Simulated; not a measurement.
Input file:

```yaml
crystal:
  periodic: [false, false, false]
  atoms:
    - {symbol: B, position_ang: [0.000000, 0.000000, 0.000000]}
    - {symbol: H, position_ang: [1.338969, 0.016331, -0.000289]}
    - {symbol: H, position_ang: [-0.683628, 1.151411, -0.003183]}
    - {symbol: H, position_ang: [-0.655340, -1.167742, 0.003473]}
basis:
  gaussian: {orbitals: cc-pVDZ}
magnetization: {spin_polarized: true, initial_magnetization: 0}
correlation: {method: mp2, electrons: all}
```

```sh
$ dft run in.yaml --threads 1 --pin off --events-out ev --progress --plain --max-ram 2393MiB
```

The program prints:

```
259 factors; integrals over basis functions are off by at most 1.4e-3 eV
mean field evaluation 1: about -717.0429 eV, gradient 6.6e0 eV
mean field evaluation 2: about -717.0426 eV, gradient 6.6e0 eV
mean field evaluation 4: about -717.5035 eV, gradient 2.4e-1 eV
mean field evaluation 8: about -717.5041 eV, gradient 5.6e-7 eV
mean field -717.50409838 eV, -26.3677892735 hartree, gradient 9.5e-7 eV, S^2 0.000000; 0 other end points of the search recorded, 0 dependent functions left out
reference -717.50409838 eV, -26.3677892735 hartree; 4, 4 occupied and 25, 25 virtual orbitals, 259 factors
second order -2.61695937 eV of doubles, -0.00000000 eV of singles
Total energy: -720.12105774 eV, -26.4639607564 hartree
```

Ran on 1 thread of Arm Neoverse V2, shared host: 0.09 s wall, 0.17 GiB peak host memory.
